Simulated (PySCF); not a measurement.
Structure with atom numbers: `[cH:1]1[cH:2][cH:3][o+:4][cH:5][cH:6]1`. Each H is labelled by its parent atom.

Geometry: GFN2-xTB; GIAO shifts from PySCF, gas phase, non-relativistic, averaged over equivalent atoms.

At LC-wPBE/6-31G* (94 basis functions, 11 s wall time on 1 thread of an Arm Neoverse V1, shared host):
```json
{"atoms": "C3/C5", "δ (ppm)": "166.3"}
{"atoms": "C1", "δ (ppm)": "164.3"}
{"atoms": "C2/C6", "δ (ppm)": "128.4"}
{"atoms": "O4", "δ (ppm)": "309.0"}
{"atoms": "H(C3)/H(C5)", "δ (ppm)": "9.86"}
{"atoms": "H(C1)", "δ (ppm)": "9.84"}
{"atoms": "H(C2)/H(C6)", "δ (ppm)": "8.79"}
```

Shifts are taken against calculated references (same method and geometry level): 13C (200.75 ppm), 1H (32.47 ppm) vs TMS; 17O (330.27 ppm) vs H2O.

Task: What do these become at PBE0/pcSseg-1?

Result: 
| atoms | δ at PBE0/pcSseg-1 | change |
| --- | --- | --- |
| C3/C5 | 173.7 | +7.4 |
| C1 | 169.1 | +4.8 |
| C2/C6 | 136.7 | +8.3 |
| O4 | 357.8 | +48.8 |
| H(C3)/H(C5) | 9.72 | -0.14 |
| H(C1) | 9.69 | -0.15 |
| H(C2)/H(C6) | 8.90 | +0.11 |

Shifts are taken against calculated references (same method and geometry level): 13C (σ = 186.93 ppm) and 1H (σ = 31.72 ppm) against TMS; H2O for 17O (σ = 336.08 ppm).

The largest change is at O4 (aromatic ring oxygen). Cost: 127 basis functions, 10 s wall time on 1 thread of an Arm Neoverse V1, shared host. The order of the carbon signals is the same at both levels.

Unscaled 17O shifts of doubly bonded oxygen tend to come out too high, by tens of ppm or more. Experimental scales use liquid or dissolved standards, which lie at an offset from isolated H2O (liquid H2O: subtract about 36 ppm).
